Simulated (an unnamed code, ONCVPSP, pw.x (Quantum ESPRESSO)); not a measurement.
What a changed setting does to a pw.x run (fcc Pa)

Potential: optimised norm-conserving Vanderbilt (ONCV), ONCVPSP 4.0.1.1 (patched build), PBE; core [Xe] 4f14 5d10, reference 5f2 6s2 6p6 6d1 7s2; waves: 6s+7s: rc 2.45 bohr, ncon 3, nbas 7, qcut 3.7 1/bohr, 2 projectors; 6p: rc 2.15 bohr, ncon 4, nbas 9, qcut 3.7 1/bohr, 2 projectors, debl 2.6 Ha; 6d: rc 3.05 bohr, ncon 4, nbas 9, qcut 2.7 1/bohr, 2 projectors, debl 0.7 Ha; 5f: rc 2.00 bohr, ncon 3, nbas 8, qcut 8.7 1/bohr, 2 projectors, debl 1.7 Ha; local part: polynomial inside 2.00 bohr (lpopt 5, dvloc0 0 Ha); core correction: Teter function, fcfact 1.5, rcfact 1.1.

The reference run (k-mesh 12³, cutoffs 130/520 Ry, Fermi–Dirac 0.01 Ry, mixing_beta 0.4, conv_thr 1e-9, no spin) gives 1.19 GPa at 25.207 Å³/atom, where all-electron LAPW gives 0.66 GPa. This run, with its own iteration cap, changes diagonalization to paro.

```
&control
  calculation='scf', prefix='x', pseudo_dir='./', outdir='./tmp', tstress=.true., disk_io='none'
/
&system
  ibrav=0, nat=1, ntyp=1, ecutwfc=130, ecutrho=520, nbnd=14,
  occupations='smearing', smearing='fd', degauss=0.01
/
&electrons
  conv_thr=1e-09, mixing_beta=0.4, electron_maxstep=50, diagonalization='paro'
/
ATOMIC_SPECIES
Pa 1.0 Pa.UPF
CELL_PARAMETERS angstrom
  0.00000000 2.32718221 2.32718221
  2.32718221 0.00000000 2.32718221
  2.32718221 2.32718221 0.00000000
ATOMIC_POSITIONS crystal
Pa 0.0000 0.0000 0.0000
K_POINTS automatic
12 12 12 0 0 0
```

```bash
pw.x < Pa.scf.in > Pa.scf.out
```

How does the run end?

It converges in 10 iterations; the free energy moves by +0.0 meV/atom and the pressure by +0.00 GPa. The result is that of the reference run.

```
Message from routine setup:
     using ibrav=0 with symmetry is DISCOURAGED, use correct ibrav instead
     lattice parameter (alat)  =       6.2193  a.u.
     unit-cell volume          =     170.1053 (a.u.)^3
     number of electrons       =        13.00
     number of Kohn-Sham states=           14
     kinetic-energy cutoff     =     130.0000  Ry
     charge density cutoff     =     520.0000  Ry
     scf convergence threshold =      1.0E-09
     Exchange-correlation= PBE
     number of k points=    72  Fermi-Dirac smearing, width (Ry)=  0.0100
     iteration #  1     ecut=   130.00 Ry     beta= 0.40
     total energy              =     -88.39683227 Ry
     estimated scf accuracy    <       0.43544139 Ry
     iteration #  2     ecut=   130.00 Ry     beta= 0.40
     total energy              =     -88.46803431 Ry
     estimated scf accuracy    <       0.00205866 Ry
     iteration #  3     ecut=   130.00 Ry     beta= 0.40
     total energy              =     -88.46838135 Ry
     estimated scf accuracy    <       0.00041550 Ry
     [... 4 iterations left out ...]
     iteration #  8     ecut=   130.00 Ry     beta= 0.40
     total energy              =     -88.46843017 Ry
     estimated scf accuracy    <       0.00000009 Ry
     iteration #  9     ecut=   130.00 Ry     beta= 0.40
     total energy              =     -88.46843017 Ry
     estimated scf accuracy    <          6.2E-09 Ry
     iteration # 10     ecut=   130.00 Ry     beta= 0.40
     the Fermi energy is    20.2396 ev
!    total energy              =     -88.46843017 Ry
     estimated scf accuracy    <          9.0E-12 Ry
     smearing contrib. (-TS)   =      -0.00798946 Ry
     The total energy is F=E-TS. E is the sum of the following terms:
     one-electron contribution =       5.49822706 Ry
     hartree contribution      =       6.81044786 Ry
     xc contribution           =     -12.67361479 Ry
     ewald contribution        =     -88.09550084 Ry
     convergence has been achieved in  10 iterations
          total   stress  (Ry/bohr**3)                   (kbar)     P=       11.92
     Message from routine punch:
     Nothing written, as per user request (disk_io='none')
```

The run took about 4.8 min on one core of a shared host (Neoverse-N1, 64 threads, 124 GiB, load 62).

The version of Quantum ESPRESSO was 7.5.
